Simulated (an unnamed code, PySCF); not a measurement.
Process, species as SMILES: NN (N2H4) [hydrazine] → 2 [NH2] (NH2) (the N-N bond at the site shown breaks; other sites are not compared here)
Structures are relaxed separately at B3LYP-D3(BJ)/def2-TZVP in the unnamed code, one conformer each, not searched for the lowest. Frequencies are from the unnamed code or PySCF.

Quantity: bond dissociation energy (enthalpy at 298 K, with B3LYP-D3(BJ) rigid-rotor harmonic-oscillator terms), in kcal/mol. Correlated levels leave the core frozen unless marked. Open shells are spin-unrestricted. No spin-orbit coupling. Non-relativistic. Basis-set limits of correlation are two-point, X^-3; Hartree-Fock from the larger set.

From measured enthalpies of formation at 298 K: 67.4 kcal/mol (NN (N2H4) 22.8, ATcT 1.112; [NH2] (NH2) 45.1, G2/97 table). It holds spin-orbit effects, and any other conformers, which the calculations lack, and core correlation, which the frozen-core levels lack. This is an older compilation, not checked against later work.

```
level                                        program  bond dissociation energy (kcal/mol)  error against measurement
------------------------------------  --------------  -----------------------------------  -------------------------
HF/cc-pVQZ                                   unnamed                                 25.5                      -41.9
revPBE-D4/def2-TZVPD                 unnamed + dftd4                                 63.7                       -3.7
PW6B95-D4/def2-TZVPD                   PySCF + dftd4                                 65.8                       -1.6
B2GP-PLYP/def2-TZVPD                         unnamed                                 62.8                       -4.6
MP2/cc-pVQZ                                  unnamed                                 71.7                        4.3
MP2/CBS(cc-pVTZ,cc-pVQZ)                     unnamed                                 73.2                        5.8
SCS-MP2/cc-pVTZ                              unnamed                                 66.1                       -1.3
SCS-MP2/def2-TZVPP                           unnamed                                 66.2                       -1.2
CCSD(T)/cc-pVDZ                              unnamed                                 57.9                       -9.5
CCSD(T)/CBS(def2-TZVPPD,def2-QZVPPD)         unnamed                                 65.3                       -2.1
```
